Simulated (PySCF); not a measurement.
Basis set benchmark on one molecule

Molecule: `InChI=1S/C5H6O/c1-5-2-3-6-4-5/h2-4H,1H3`.

Geometry (Å), atoms numbered from 1 in this order:
```xyz
12

C    -1.711   -0.136   -0.381
C    -0.275    0.057   -0.029
C     0.802   -0.876   -0.215
C     1.924   -0.263    0.254
O     1.630    0.967    0.714
C     0.304    1.154    0.541
H    -2.304    0.757   -0.139
H    -1.835   -0.342   -1.456
H    -2.147   -0.988    0.166
H     0.739   -1.875   -0.644
H     2.966   -0.567    0.323
H    -0.094    2.112    0.866
```

Geometry PBE0-D3(BJ)/def2-SVP throughout; GIAO in PySCF 2.14.0 with density-fitted response routines, gas phase, one conformer, non-relativistic; equivalent atoms averaged; functional PBE0.

Reference values (estimated from measurements, as parent shift plus tabulated substituent increments; solution, not stated per compound (mostly CDCl3 or CCl4); Pretsch, Buehlmann, Badertscher, Structure Determination of Organic Compounds, 4th ed. (2009)): δ(H12) = 7.17 ppm, δ(H10) = 6.21 ppm, δ(H11) = 7.30 ppm. Computed shifts are taken against TMS, calculated as an isolated molecule at each level.

Problem. How do the basis sets STO-3G, 6-31G, pcSseg-0, 6-31G*, def2-SVP, cc-pVDZ, pcSseg-1, aug-cc-pVDZ, 6-311+G(2d,p), def2-TZVP, cc-pVTZ, IGLO-III, pcSseg-2 perform against the reference? Times are CPU seconds on shared hosts with different chips, so compare them loosely.

Solution. 
```
    basis set  functions   H12   H10   H11  mean abs. error H  core-s
       STO-3G         36  6.41  5.64  6.59               0.68     2.2
        6-31G         66  7.19  6.38  7.35               0.08       4
     pcSseg-0         66  7.09  6.26  7.26               0.06     5.3
       6-31G*         96  6.92  6.08  7.09               0.20     5.9
     def2-SVP        114  6.82  6.22  6.94               0.24     6.6
      cc-pVDZ        114  7.08  6.22  7.17               0.08      11
     pcSseg-1        132  7.18  6.41  7.31               0.07      16
  aug-cc-pVDZ        192  7.38  6.46  7.54               0.23      25
6-311+G(2d,p)        198  7.29  6.42  7.44               0.16      15
    def2-TZVP        222  7.27  6.46  7.41               0.15      19
      cc-pVTZ        264  7.23  6.42  7.36               0.11      43
     IGLO-III        270  7.29  6.42  7.44               0.16      36
     pcSseg-2        300  7.30  6.51  7.45               0.19      41
```

For ¹H the closest is pcSseg-0 (0.06 ppm, with pcSseg-1, cc-pVDZ, 6-31G practically level) and the furthest STO-3G (0.68 ppm). Where a smaller basis beats a larger one, errors probably cancel; the largest sets show where the functional converges. One molecule is a small sample, and vibrational and solvent effects are absent from the calculation.

A small basis that lands close on one nucleus may do so by chance; judge by the trend and by all nuclei.
